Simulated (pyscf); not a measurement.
Elementary routes open to H₂N–SiH₃ + SiH₄ in the gas phase (singlet surface):
A. H₃Si–NH–SiH₃ + H₂ (H–N, H–Si broken; N–Si, H–H formed)
B. NH₃ + H₃Si–SiH₃ (N–Si, H–Si broken; H–N, Si–Si formed)
C. H₂N–SiH₂–SiH₃ + H₂ (H–Si, H–Si broken; Si–Si, H–H formed)

Structures and frequencies: ωB97X-D3(BJ)/def2-SVP in PySCF.

### Question
Rank the routes by free-energy barrier at 900 K, lowest first, for ωB97M-D3(BJ)/def2-TZVP energies (ideal gas, 1 atm, RRHO with modes under 100 cm⁻¹ raised to 100, one conformer, R ln 2 for chiral ones without a mode under 150 cm⁻¹).

### Answer
A (72.1 kcal/mol), B (77.3 kcal/mol), C (102.7 kcal/mol)

Route A is the fastest of these, ahead of the next by 5.3 kcal/mol. The most stable products are those of A (ΔG = -7.0 kcal/mol), so kinetics and thermodynamics agree. At 298 K A is still the fastest. Under all of these lies an exchange that only gives back H₂N–SiH₃ + SiH₄: the NH₂ group moves from one silicon to the other, and a hydrogen moves the opposite way. Only these routes are compared; each barrier is that of the saddle found, and lower ones may exist.
